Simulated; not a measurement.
We consider cubic perovskite CsSnBr₃, described by r²SCAN (PAW).

Settings: plane-wave cutoff 560 eV, 6×6×6 k mesh, Fermi–Dirac smearing 0.01 eV, scalar-relativistic PAW data made under PBE.

Cell (relaxed at this level):

```
CsSnBr3
1.0
    5.82897     0.00000     0.00000
    0.00000     5.82897     0.00000
    0.00000     0.00000     5.82897
Cs Sn Br
1 1 3
Direct
  0.00000   0.00000   0.00000
  0.50000   0.50000   0.50000
  0.50000   0.00000   0.50000
  0.00000   0.50000   0.50000
  0.50000   0.50000   0.00000
```

Q: What does this level give for the bulk modulus B0, band gap, Γ–Γ gap and pressure derivative B′ of the bulk modulus?

A: 
- bulk modulus B0 = 22.0 GPa
- band gap = 0.64 eV
- Γ–Γ gap = 5.78 eV
- pressure derivative B′ of the bulk modulus = 4.6

Note: the relaxation could not lower the start's symmetry, so the cell can be a saddle point above a distorted one.

Spin–orbit coupling is not included.
